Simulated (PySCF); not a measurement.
**H2N− (SMILES [NH2-]) at SOGGA11-X/ADZP (density fitting with def2-universal-jkfit, COSMO ethanol, max memory mb 1860)**

Wanted: a geometry optimisation of H2N−. Input form: a Python script.

The calculation is run with PySCF 2.14.0.

## (1) The structure to begin with

The species is H2N− (3 atoms), typed as a singlet with charge -1. SMILES: `[NH2-]`. The shape was changed from the relaxed one by the stated rule. The run starts from this shape.

Bond lengths: N1–H2 0.973 Å, N1–H3 1.054 Å. Angles: H2–N1–H3 96.9°.

## (2) A structure relaxation at SOGGA11-X/ADZP (density fitting with def2-universal-jkfit, COSMO ethanol, max memory mb 1860)

Contents of run.py:

```python
from pyscf import gto, dft, solvent
from pyscf.geomopt.geometric_solver import kernel as optimise

mol = gto.M(
    atom='''
N        0.358731      -0.195528       0.117403
H        0.131595       0.749142       0.172060
H       -0.549323      -0.518908      -0.308624
''',
    charge=-1,
    spin=0,
    verbose=3,
    max_memory=1860,
    basis='adzp',
)

mf = dft.RKS(mol, xc='hyb_gga_x_sogga11_x,gga_c_sogga11_x')
mf = mf.density_fit(auxbasis='def2-universal-jkfit')
mf = mf.PCM()
mf.with_solvent.method = 'COSMO'
mf.with_solvent.eps = 24.852
converged, mol_eq = optimise(mf, maxsteps=100, convergence_set='GAU_TIGHT')
print('converged:', converged)
print(mol_eq.tostring())

mf.reset(mol_eq)
mol = mol_eq
mf.kernel()
energy = mf.e_tot
print('Final energy', energy)
```

Started as:

```sh
OMP_NUM_THREADS=1 python run.py
```

Standard output:

```text
convergence_set           GAU_TIGHT
maxiter                   100
----------------------------------------------------------
Custom engine selected.
Bonds will be generated from interatomic distances less than 1.20 times sum of covalent radii
9 internal coordinates being used (instead of 9 Cartesians)
Internal coordinate system (atoms numbered from 1):
Distance 1-2
Distance 1-3
Angle 2-1-3
Translation-X 1-3
Translation-Y 1-3
Translation-Z 1-3
Rotation-A 1-3
Rotation-B 1-3
Rotation-C 1-3
> ===== Optimization Info: ====
> Job type: Energy minimization
> Maximum number of optimization cycles: 100
> Initial / maximum trust radius (Angstrom): 0.100 / 0.300
> Convergence Criteria:
> Will converge when all 5 criteria are reached:
>  |Delta-E| < 1.00e-06
>  RMS-Grad  < 1.00e-05
>  Max-Grad  < 1.50e-05
>  RMS-Disp  < 4.00e-05
>  Max-Disp  < 6.00e-05
> === End Optimization Info ===

Geometry optimization cycle 1
Cartesian coordinates (Angstrom)
 Atom        New coordinates             dX        dY        dZ
   N   0.358731  -0.195528   0.117403   -0.000000  0.000000  0.000000
   H   0.131595   0.749142   0.172060    0.000000 -0.000000  0.000000
   H  -0.549323  -0.518908  -0.308624    0.000000  0.000000  0.000000

WARN: Mole.unit (angstrom) is changed to Bohr

WARN: PCM is an experimental feature. It is still in testing.
Features and APIs may be changed in the future.

converged SCF energy = -56.0138273101615
[... 20 lines left out ...]
converged SCF energy = -56.0178560829919
[... 38 lines left out ...]
WARN: PCM is an experimental feature. It is still in testing.
[... 23 lines left out ...]
converged SCF energy = -56.0178823186964
[... 38 lines left out ...]
WARN: PCM is an experimental feature. It is still in testing.
[... 23 lines left out ...]
converged SCF energy = -56.0178897220078
[... 38 lines left out ...]
WARN: PCM is an experimental feature. It is still in testing.
[... 23 lines left out ...]
converged SCF energy = -56.0178923102333
[... 38 lines left out ...]
WARN: PCM is an experimental feature. It is still in testing.
[... 23 lines left out ...]
converged SCF energy = -56.017893607806
[... 38 lines left out ...]
WARN: PCM is an experimental feature. It is still in testing.
[... 23 lines left out ...]
converged SCF energy = -56.0178939062137
[... 39 lines left out ...]
WARN: PCM is an experimental feature. It is still in testing.
[... 23 lines left out ...]
converged SCF energy = -56.0178940028988
[... 29 lines left out ...]
Not rejecting step - energy change meets convergence criteria
[... 21 lines left out ...]
Not rejecting step - energy change meets convergence criteria
[... 9 lines left out ...]
WARN: PCM is an experimental feature. It is still in testing.
Features and APIs may be changed in the future.

converged SCF energy = -56.0178938345417
--------------- PCMDFRKS_Scanner (+PCM) gradients ---------------
         x                y                z
0 N     0.0000032819    -0.0000071601     0.0000121529
1 H    -0.0000306173     0.0000137033    -0.0000141142
2 H    -0.0000043524     0.0000025396    -0.0000066645
----------------------------------------------
cycle 23: E = -56.0178938345  dE = 7.23902e-08  norm(grad) = 4.00493e-05
Step   22 : Displace = 1.336e-05/1.463e-05 (rms/max) Trust = 1.339e-05 (-) Grad = 1.781e-05/2.464e-05 (rms/max) E (change) = -56.0178938345 (+7.239e-08) Quality = -11.018
Not rejecting step - energy change meets convergence criteria
Hessian Eigenvalues: 7.98047e-05 1.28639e-03 4.23844e-03 ... 2.65457e-01 5.40763e-01 5.65891e-01

Geometry optimization cycle 24
Cartesian coordinates (Angstrom)
 Atom        New coordinates             dX        dY        dZ
   N   0.389595  -0.189020   0.115875    0.000021  0.000038 -0.000008
   H   0.094298   0.792813   0.208181   -0.000039  0.000009 -0.000004
   H  -0.437147  -0.624455  -0.316050    0.000056 -0.000066  0.000023

WARN: PCM is an experimental feature. It is still in testing.
Features and APIs may be changed in the future.

converged SCF energy = -56.0178938333012
--------------- PCMDFRKS_Scanner (+PCM) gradients ---------------
         x                y                z
0 N    -0.0000027154     0.0000055732     0.0000123243
1 H    -0.0000239087     0.0000068387    -0.0000130566
2 H    -0.0000050782    -0.0000032913    -0.0000078871
----------------------------------------------
cycle 24: E = -56.0178938333  dE = 1.24053e-09  norm(grad) = 3.28332e-05
Step   23 : Displace = 1.524e-05/1.626e-05 (rms/max) Trust = 6.680e-06 (-) Grad = 7.707e-06/1.085e-05 (rms/max) E (change) = -56.0178938333 (+1.241e-09) Quality = -1.355
Hessian Eigenvalues: 7.98047e-05 1.28639e-03 4.23844e-03 ... 2.65457e-01 5.40763e-01 5.65891e-01
Converged! =D

converged: True
N           0.38959491       -0.18902009        0.11587484
H           0.09429789        0.79281286        0.20818140
H          -0.43714689       -0.62445482       -0.31604990

WARN: PCM is an experimental feature. It is still in testing.
Features and APIs may be changed in the future.

converged SCF energy = -56.0178938333052
Final energy -56.01789383330523
```

Wall time 38 s (1 thread of Intel Xeon Platinum 8488C (Sapphire Rapids), shared host); peak memory 0.32 GiB.

Steps, from the record of the run:

```tsv
step	energy from the first frame kept (eV)	largest force (eV/Å)
0	0.0000	3.0243
1	-0.1096	0.1684
2	-0.1103	0.0386
3	-0.1103	0.0067
4	-0.1103	0.0202
5	-0.1104	0.0679
6	-0.1105	0.0718
7	-0.1105	0.0307
8	-0.1106	0.0067
9	-0.1106	0.0178
10	-0.1106	0.0396
11	-0.1106	0.0329
12	-0.1106	0.0093
13	-0.1106	0.0036
14	-0.1107	0.0117
15	-0.1107	0.0230
16	-0.1107	0.0259
17	-0.1107	0.0156
18	-0.1107	0.0099
19	-0.1107	0.0028
20	-0.1107	0.0012
21	-0.1107	0.0015
22	-0.1107	0.0019
23	-0.1107	0.0014
```

After the run. Bond lengths: N1–H2 1.029 Å, N1–H3 1.029 Å. Angles: H2–N1–H3 102.2°.

## (3) What came out

At SOGGA11-X/ADZP (density fitting with def2-universal-jkfit, COSMO ethanol, max memory mb 1860):

```
                  quantity          value
   total energy at the end   -56.01789 Eh
               HOMO energy       -5.30 eV
               LUMO energy        0.33 eV
             HOMO–LUMO gap        5.62 eV
solvent term in the energy  -328.9 kJ/mol
```

At the final geometry: Bond lengths: N1–H2 1.029 Å, N1–H3 1.029 Å. Angles: H2–N1–H3 102.2°. The optimisation took 23 steps and changed the energy by -0.111 eV. Mulliken charges run from -0.65 on N1 to -0.17 on H2; they depend strongly on the basis.
